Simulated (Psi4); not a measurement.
**C2H3Al (ethynylalumane) at DSD-PBEP86/def2-TZVP (density fitting for correlation)**

What is the energy change on altering one bond length of C2H3Al (ethynylalumane) at DSD-PBEP86/def2-TZVP (density fitting for correlation)? 

The calculation is run with Psi4 1.11.

6 further runs of the same task are left out: 5 that didn't finish, 1 set aside as unsound or not needed. Runs told in other sessions of the task aren't counted.

### Step 1. The molecule

C2H3Al has 6 atoms, charge 0, and is taken as a singlet. As SMILES, `C#[C][AlH2]`. The coordinates come from a PBE0-D4/def2-TZVP relaxation.

Bond lengths: C1–C2 1.211 Å, C2–Al3 1.906 Å, C1–H4 1.067 Å, Al3–H5 1.580 Å, Al3–H6 1.580 Å. Angles: C1–C2–Al3 179.9°, C2–C1–H4 180.0°, C2–Al3–H5 118.8°, C2–Al3–H6 118.8°, H5–Al3–H6 122.4°.

### Step 2. The energy at DSD-PBEP86/def2-TZVP (density fitting for correlation)

Contents of calc.in:

```
memory 2.2 GB

molecule {
  0 1
  C     -1.49817487    -3.09461550    -0.56332736
  C     -0.50285612    -1.06618348    -0.20068891
  Al     1.06731732     2.12443011     0.36849659
  H     -2.37538574    -4.88135155    -0.88325799
  H      2.56379143     3.41038874    -1.87177373
  H      0.82505443     3.38638922     3.06324605
  units bohr
  symmetry c1
  no_reorient
  no_com
}

set basis def2-TZVP
set puream true
set e_convergence 1e-09
set d_convergence 1e-08
set scf_type pk
set dft_radial_points 99
set dft_spherical_points 590
set num_frozen_docc 7

energy('dsd-pbep86')
print_variables()
```

Started as:

```
$ psi4 calc.in calc.out -n 1
```

calc.out:

```text
[...]
  Running in c1 symmetry.
[...]
  Nuclear repulsion =   69.410462205534458
[...]
  Multiplicity = 1
[...]
  Nalpha       = 14
  Nbeta        = 14
[...]
    Number of basis functions: 117
[...]
   @RKS iter   1:  -319.67750004432099   -9.91627e-01   3.86732e-03 ADIIS/DIIS
[...]
   @RKS iter  11:  -319.77872441166011   -4.14957e-12   1.71553e-09 DIIS
[...]
    Orbital Energies [Eh]
    ---------------------
    Doubly Occupied:
       1A    -57.622991     2A    -10.868542     3A    -10.841687
       4A     -4.637139     5A     -3.034330     6A     -3.029818
       7A     -3.029118     8A     -0.928275     9A     -0.676429
      10A     -0.561411    11A     -0.445043    12A     -0.404655
      13A     -0.372498    14A     -0.362352
[...]
  @RKS Final Energy:  -319.77872441166011
   => Energetics <=
    Nuclear Repulsion Energy =             69.4104622055344578
    One-Electron Energy =                -578.5663680424247559
    Two-Electron Energy =                 198.0535885799904747
    DFT Exchange-Correlation Energy =      -8.6764071547603585
    Empirical Dispersion Energy =           0.0000000000000000
    VV10 Nonlocal Energy =                  0.0000000000000000
    Total Energy =                       -319.7787244116601642
[...]
 Multipole Moments:
 ------------------------------------------------------------------------------------
     Multipole            Electronic (a.u.)      Nuclear  (a.u.)        Total (a.u.)
 ------------------------------------------------------------------------------------
 L = 1.  Multiply by 2.5417464519 to convert [e a0] to [Debye]
 Dipole X            :         -2.9807422            2.8823993           -0.0983429
 Dipole Y            :         -4.7690550            4.5682240           -0.2008310
 Dipole Z            :         -0.5507262            0.5145724           -0.0361538
 Magnitude           :                                                    0.2265204
[...]
```

Wall time 12 s (1 thread of Intel Xeon 6975P-C (Granite Rapids), shared host); peak memory 0.73 GiB.

### Step 3. The distorted shape, same level

Contents of job.py:

```python
import psi4

psi4.set_memory('2200 MB')
psi4.set_num_threads(1)
psi4.core.set_output_file('output.dat', False)

molecule = psi4.geometry("""
0 1
C     -2.69254603    -5.52871125    -0.99848971
C     -0.50285612    -1.06618348    -0.20068891
Al     1.06731732     2.12443011     0.36849659
H     -3.56975690    -7.31544730    -1.31842034
H      2.56379143     3.41038874    -1.87177373
H      0.82505443     3.38638922     3.06324605
units au
symmetry c1
no_reorient
no_com
""")

options = {'basis': 'def2-TZVP', 'reference': 'rks', 'puream': True, 'e_convergence': 1e-09, 'd_convergence': 1e-08, 'scf_type': 'pk', 'dft_radial_points': 99, 'dft_spherical_points': 590, 'num_frozen_docc': 7}
psi4.set_options(options)

e, wfn = psi4.energy('DSD-PBEP86', return_wfn=True)
print(f'DSD-PBEP86 energy: {e:.10f} Eh')
for k, v in sorted(psi4.core.scalar_variables().items()):
    print(f'{k:45s} {v:18.10f}')
```

Started as:

```
$ python job.py
```

output.dat:

```text
[...]
  Running in c1 symmetry.
[...]
  Nuclear repulsion =   55.217807355494458
[...]
  Multiplicity = 1
[...]
  Nalpha       = 14
  Nbeta        = 14
[...]
    Number of basis functions: 117
[...]
   @RKS iter   1:  -318.67034991209516   -8.04327e-01   7.34193e-03 DIIS/ADIIS
[...]
   @RKS iter  25:  -319.25718307699503    7.36804e-10   7.30525e-09 DIIS
[...]
    Orbital Energies [Eh]
    ---------------------
    Doubly Occupied:
       1A    -57.670332     2A    -11.026399     3A    -10.944953
       4A     -4.682142     5A     -3.077766     6A     -3.076590
       7A     -3.073722     8A     -0.765382     9A     -0.743581
      10A     -0.514583    11A     -0.426270    12A     -0.397059
      13A     -0.344546    14A     -0.246008
[...]
  @RKS Final Energy:  -319.25718307699503
   => Energetics <=
    Nuclear Repulsion Energy =             55.2178073554944575
    One-Electron Energy =                -548.8683388176100379
    Two-Electron Energy =                 182.9517359932065688
    DFT Exchange-Correlation Energy =      -8.5583876080860541
    Empirical Dispersion Energy =           0.0000000000000000
    VV10 Nonlocal Energy =                  0.0000000000000000
    Total Energy =                       -319.2571830769950338
[...]
 Multipole Moments:
 ------------------------------------------------------------------------------------
     Multipole            Electronic (a.u.)      Nuclear  (a.u.)        Total (a.u.)
 ------------------------------------------------------------------------------------
 L = 1.  Multiply by 2.5417464519 to convert [e a0] to [Debye]
 Dipole X            :          5.8403043           -5.4781988            0.3621055
 Dipole Y            :         13.2051109          -12.4704463            0.7346646
 Dipole Z            :          2.6629491           -2.5315641            0.1313851
 Magnitude           :                                                    0.8295267
[...]
```

On the terminal:

```text
DSD-PBEP86 energy: -319.4840942025 Eh
CURRENT ENERGY                                   -319.4840942025
CURRENT REFERENCE ENERGY                         -319.2571830770
DD SOLVATION ENERGY                                 0.0000000000
DFT FUNCTIONAL TOTAL ENERGY                      -319.2571830770
DFT TOTAL ENERGY                                 -319.4840942025
DFT VV10 ENERGY                                     0.0000000000
DFT XC ENERGY                                      -8.5583876081
DOUBLE-HYBRID CORRECTION ENERGY                    -0.2269111255
DSD-PBEP86 DOUBLE-HYBRID CORRECTION ENERGY         -0.2269111255
DSD-PBEP86 TOTAL ENERGY                          -319.4840942025
GRID ELECTRONS ALPHA                               14.0000000489
GRID ELECTRONS BETA                                14.0000000489
GRID ELECTRONS TOTAL                               28.0000000977
NUCLEAR REPULSION ENERGY                           55.2178073555
ONE-ELECTRON ENERGY                              -548.8683388176
PCM POLARIZATION ENERGY                             0.0000000000
PE ENERGY                                           0.0000000000
SCF ITERATION ENERGY                             -319.2571830770
SCF ITERATIONS                                     25.0000000000
SCF TOTAL ENERGY                                 -319.2571830770
TWO-ELECTRON ENERGY                               182.9517359932
XC GRID RADIAL POINTS                              99.0000000000
XC GRID SPHERICAL POINTS                          590.0000000000
XC GRID TOTAL POINTS                           337607.0000000000
```

It took 20 s on 1 thread of Intel Xeon 6975P-C (Granite Rapids), shared host; peak memory 0.73 GiB.

### Step 4. Results

At DSD-PBEP86/def2-TZVP (density fitting for correlation), 7 core orbitals frozen:

| quantity | value |
| --- | --- |
| first shape: total energy | -319.97891 Eh |
| first shape: HOMO energy (SCF part's orbitals) | -9.86 eV |
| first shape: LUMO energy (SCF part's orbitals) | -0.18 eV |
| first shape: HOMO–LUMO gap (SCF part's orbitals) | 9.68 eV |
| distorted shape: total energy | -319.48409 Eh |
| distorted shape: HOMO energy (SCF part's orbitals) | -6.69 eV |
| distorted shape: LUMO energy (SCF part's orbitals) | -2.77 eV |
| distorted shape: HOMO–LUMO gap (SCF part's orbitals) | 3.92 eV |
| energy change with the C1–C2 bond stretched from 1.211 to 2.664 Å | 13.465 eV |

One bond (distorted shape) is far stretched, which a spin-restricted single reference describes badly; a broken-symmetry solution may lie lower. With the C1–C2 bond stretched from 1.211 to 2.664 Å the energy rises by 13.46 eV (310 kcal/mol). The first shape isn't relaxed at this level, so the change isn't measured from a minimum. A restricted reference can't describe the breaking bond well at this length.
